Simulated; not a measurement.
Cl$_{4}$Si, triplet, at the geometry of the source list (a higher spin typed on purpose: for a closed-shell molecule this is an excited state).

Here is a job for the program.
Input:
```yaml
crystal:
  periodic: [false, false, false]
  atoms:
    - {symbol: Cl, position_ang: [-1.18100000, -1.20450000, -1.10200000]}
    - {symbol: Si, position_ang: [0.00000000, 0.00000000, 0.00000000]}
    - {symbol: Cl, position_ang: [-0.78700000, 1.85430000, 0.04460000]}
    - {symbol: Cl, position_ang: [0.12880000, -0.72030000, 1.87740000]}
    - {symbol: Cl, position_ang: [1.83920000, 0.07050000, -0.82000000]}
basis:
  gaussian:
    orbitals: cc-pV_T+d_Z.json
hamiltonian:
  xc: hf
magnetization: {spin_polarized: true, initial_magnetization: 2}
```
The basis file holds cc-pV(T+d)Z in the JSON format of the Basis Set Exchange.

Problem. Estimate the <S^2> that HF/cc-pV(T+d)Z run with an electronic-structure code returns for this input.

Solution. 2.017

Problem. Estimate the number of basis functions that HF/cc-pV(T+d)Z returns for this input.

Solution. 195

Problem. Predict the total energy from HF/cc-pV(T+d)Z.

Solution. -2126.9483 Eh
